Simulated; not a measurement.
Two structures of CH2OS2, closed shell, reached by relaxing down either side of one saddle point (PBE0-D4/def2-TZVP). Energies are electronic, without zero-point energy. Computed with an electronic-structure code (basis: def2-TZVPP and def2-QZVPP); correlated methods freeze the cores. Extrapolation: Hartree–Fock as exp(−7.88 √X), correlation as X^−2.97. First:

```csv
atom,x (Å),y (Å),z (Å)
H1,0.9186,-0.9382,-1.1849
O2,0.1770,-0.8847,-0.5621
C3,0.2249,0.3325,-0.0234
S4,-1.0382,0.6193,1.1300
S5,1.3400,1.4604,-0.3867
H6,-1.6222,-0.5894,1.0271
```

Second:

```
6
angstrom
H 1.8008 0.0774 -1.4140
O -0.1719 -1.2288 -0.4441
C -0.0162 -0.1160 -0.0419
S -1.0490 0.6800 1.1674
S 1.2814 0.9808 -0.5670
H -1.8452 -0.3933 1.2996
```

(1) Which bonds change from the first to the second?

(2) Give the saddle point's structure and its height above each. (To be estimated.)

The T1 diagnostic stays at or below 0.020.

## Answers

(1) CH₂OS₂ ([OH][C]([S])[SH]) → CH₂OS₂ ([O][C]([SH])[SH]); bonds formed: H1–S5; bonds broken: H1–O2.

(2) The calculation gives: 1.244 eV above the first and 1.400 eV above the second (CCSD(T) at an estimated basis limit (MP2 extrapolated from triple and quadruple zeta, plus CCSD(T) − MP2 in triple zeta)).
```xyz
6
angstrom
H 1.1812 -0.3989 -1.1406
O 0.1268 -0.9812 -0.5675
C 0.1078 0.1547 -0.0135
S -1.0663 0.6328 1.1590
S 1.3779 1.1304 -0.5738
H -1.7274 -0.5378 1.1363
```

Labels in which every atom is bracketed show which atoms are joined, not bond orders.

For scale, one of the runs: CCSD(T)/def2-TZVPP, 174 basis functions, launched by `dft run in.yaml --threads 2 --pin off --events-out ev --progress --plain --max-ram 4352MiB`. The run took 23 s on 2 CPU threads of an Intel Xeon Platinum 8488C (shared host), with 1.5 GiB of host memory at its peak.
